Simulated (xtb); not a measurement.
C₂H₆, charge -1, doublet, at the geometry of the source list (a state made from the parent by changing its charge; the spin is typed, not shown lowest); GFN2-xTB (xtb 6.7.1).

Input for xtb:
```
$ xtb mol.xyz --gfn 2 --chrg -1 --uhf 1 --acc 0.0001 --json

# file mol.xyz
8

C     -0.75270000     0.10480000    -0.01340000
C      0.75270000    -0.10480000     0.01340000
H     -1.21990000    -0.55900000    -0.73750000
H     -0.99280000     1.13000000    -0.28650000
H     -1.18600000    -0.09780000     0.96360000
H      0.99280000    -1.13000000     0.28650000
H      1.21990000     0.55900000     0.73750000
H      1.18600000     0.09780000    -0.96360000
```

### Question
Predict the main parts of the log of this xtb run.

### Answer

```
   ID    Z sym.   atoms
    1    6 C      1, 2
    2    1 H      3-8

           -------------------------------------------------
          |                Calculation Setup                |
           -------------------------------------------------

           -------------------------------------------------
          |                 G F N 2 - x T B                 |
           -------------------------------------------------

          ...................................................
          :                      SETUP                      :
          :.................................................:
          :  # basis functions                  14          :
          :  # atomic orbitals                  14          :
          :  # shells                           10          :
          :  # electrons                        15          :
          :  max. iterations                   250          :
          :  Hamiltonian                  GFN2-xTB          :
          :  restarted?                      false          :
          :  GBSA solvation                  false          :
          :  PC potential                    false          :
          :  electronic temp.          300.0000000     K    :
          :  accuracy                    0.0001000          :
          :  -> integral cutoff          0.6500000E+02      :
          :  -> integral neglect         0.1000000E-11      :
          :  -> SCF convergence          0.1000000E-09 Eh   :
          :  -> wf. convergence          0.1000000E-07 e    :
          :  Broyden damping             0.4000000          :
          :  net charge                         -1          :
          :  unpaired electrons                  1          :
          ...................................................

 iter      E             dE          RMSdq      gap      omega  full diag
   1     -7.1201131 -0.712011E+01  0.440E+00    0.06       0.0  T
   2     -7.1848329 -0.647198E-01  0.306E+00    0.42       1.0  T
   3     -7.1853075 -0.474654E-03  0.200E+00    0.41       1.0  T
   4     -7.1857217 -0.414142E-03  0.217E-01    0.45       1.0  T
   5     -7.1856906  0.311067E-04  0.109E-01    0.48       1.0  T
   6     -7.1857368 -0.462689E-04  0.240E-02    0.50       1.5  T
   7     -7.1857368  0.278255E-07  0.107E-02    0.49       3.3  T
   8     -7.1857370 -0.140977E-06  0.911E-04    0.49      38.8  T
   9     -7.1857370  0.526121E-10  0.310E-04    0.49     114.2  T
  10     -7.1857370 -0.451191E-09  0.348E-05    0.49    1016.6  T
  11     -7.1857370  0.221156E-12  0.146E-05    0.49    2422.8  T
  12     -7.1857370 -0.355271E-12  0.407E-08    0.49  100000.0  T
  13     -7.1857370  0.177636E-14  0.630E-09    0.49  100000.0  T

   *** convergence criteria satisfied after 13 iterations ***

         :::::::::::::::::::::::::::::::::::::::::::::::::::::
         ::                     SUMMARY                     ::
         :::::::::::::::::::::::::::::::::::::::::::::::::::::
         :: total energy              -7.068110891836 Eh    ::
         :: gradient norm              0.441275194604 Eh/a0 ::
         :: HOMO-LUMO gap              0.492406932477 eV    ::
         ::.................................................::
         :: SCC energy                -7.185736799026 Eh    ::
         :: -> isotropic ES            0.129411146988 Eh    ::
         :: -> anisotropic ES          0.002627406118 Eh    ::
         :: -> anisotropic XC          0.002793641870 Eh    ::
         :: -> dispersion             -0.003623288184 Eh    ::
         :: repulsion energy           0.117625907190 Eh    ::
         :: add. restraining           0.000000000000 Eh    ::
         :: total charge              -1.000000000345 e     ::
         :::::::::::::::::::::::::::::::::::::::::::::::::::::

           -------------------------------------------------
          |                Property Printout                |
           -------------------------------------------------

    * Orbital Energies and Occupations

         #    Occupation            Energy/Eh            Energy/eV
      -------------------------------------------------------------
         1        2.0000           -0.3505373              -9.5386
         2        2.0000           -0.3160572              -8.6004
         3        2.0000           -0.2430356              -6.6133
         4        2.0000           -0.2430259              -6.6131
         5        2.0000           -0.1935441              -5.2666
         6        2.0000           -0.1906348              -5.1874
         7        2.0000           -0.1906234              -5.1871
         8        0.9999            0.3918700              10.6633 (HOMO)
         9        0.0001            0.4099656              11.1557 (LUMO)
        10        0.0000            0.4100165              11.1571
        11        0.0000            0.4116101              11.2005
        12                          0.4528763              12.3234
        13                          0.5308455              14.4450
        14                          0.5309122              14.4469
      -------------------------------------------------------------
                  HL-Gap            0.0180956 Eh            0.4924 eV
             Fermi-level            0.2505915 Eh            6.8189 eV

     #   Z          covCN         q      C6AA      α(0)
     1   6 C        3.750    -0.147    23.404     6.899
     2   6 C        3.750    -0.147    23.404     6.899
     3   1 H        0.925    -0.118     6.219     3.900
     4   1 H        0.925    -0.118     6.223     3.901
     5   1 H        0.925    -0.118     6.226     3.902
     6   1 H        0.925    -0.118     6.223     3.901
     7   1 H        0.925    -0.118     6.219     3.900
     8   1 H        0.925    -0.118     6.226     3.902

 Mol. C6AA /au·bohr⁶  :        605.462255
 Mol. C8AA /au·bohr⁸  :      10797.319035
 Mol. α(0) /au        :         37.205208

Wiberg/Mayer (AO) data.
largest (>0.10) Wiberg bond orders for each atom

 ---------------------------------------------------------------------------
     #   Z sym  total        # sym  WBO       # sym  WBO       # sym  WBO
 ---------------------------------------------------------------------------
     1   6 C    3.666 --     3 H    0.942     4 H    0.942     5 H    0.942
                             2 C    0.764
     2   6 C    3.666 --     7 H    0.942     6 H    0.942     8 H    0.942
                             1 C    0.764
     3   1 H    0.985 --     1 C    0.942
     4   1 H    0.985 --     1 C    0.942
     5   1 H    0.985 --     1 C    0.942
     6   1 H    0.985 --     2 C    0.942
     7   1 H    0.985 --     2 C    0.942
     8   1 H    0.985 --     2 C    0.942
 ---------------------------------------------------------------------------

Topologies differ in total number of bonds
Writing topology from bond orders to xtbtopo.mol

molecular dipole:
                 x           y           z       tot (Debye)
 q only:       -0.000       0.000      -0.000
   full:       -0.000       0.000      -0.000       0.000
molecular quadrupole (traceless):
                xx          xy          yy          xz          yz          zz
 q only:       -2.525       0.533       1.226      -0.066       0.010       1.299
  q+dip:       -3.195       0.676       1.552      -0.081       0.013       1.643
   full:       -2.521       0.533       1.224      -0.064       0.010       1.297

           -------------------------------------------------
          | TOTAL ENERGY               -7.068110891836 Eh   |
          | GRADIENT NORM               0.441275194604 Eh/α |
          | HOMO-LUMO GAP               0.492406932477 eV   |
           -------------------------------------------------

normal termination of xtb
```
